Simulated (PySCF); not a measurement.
H$_{2}$S, charge -1, doublet, at the geometry of the source list (a state made from the parent by changing its charge; the spin is typed, not shown lowest) (in this run its highest filled SCF level lies above zero, so its values depend strongly on the basis, on diffuse functions most of all). Base run: CCSD(T)/6-311G** (PySCF).

PySCF was given this input:
```python
from pyscf import gto, scf, cc

mol = gto.Mole()
mol.atom = '''
    S    -0.036100    0.612300   -0.000000
    H    -0.937100   -0.362400   -0.000000
    H     0.973200   -0.249900    0.000000
'''
mol.basis = '6-311g**'
mol.charge = -1
mol.spin = 1
mol.verbose = 3
mol.build()

mf = scf.UHF(mol)
mf.kernel()

mycc = cc.CCSD(mf)
mycc.kernel()
et = mycc.ccsd_t()
print('E(CCSD(T)) = %.10f' % (mycc.e_tot + et))
mf.analyze()
```

The base run was repeated with changes; each row names its change, and settings that it needs were set with it.

```
change              ΔE vs base (mEh)  MP2 correlation (Eh)  CC correlation without the perturbative part (Eh)  basis functions
------------------  ----------------  --------------------  -------------------------------------------------  ---------------
base                           0.000              -0.27442                                           -0.29381               38
cc.conv_tol = 1e-5             0.000              -0.27442                                           -0.29381               38
cc.diis_space = 3              0.000              -0.27442                                           -0.29381               38
cart = on                     -1.999              -0.27632                                           -0.29567               39
cc.direct = True               0.000              -0.27442                                           -0.29381               38
cc.diis_space = 10             0.000              -0.27442                                           -0.29381               38
method = mp2                  24.576              -0.27442                                                  -               38
cc.conv_tol = 1e-9             0.000              -0.27442                                           -0.29381               38
frozen = 5                     120.0              -0.15377                                           -0.17453               38
method = cisd                 21.795                     -                                                  -               38
```

Open shells are given as the SCF converged; they aren't shown to be the lowest states, and a large step between rows can be another state.
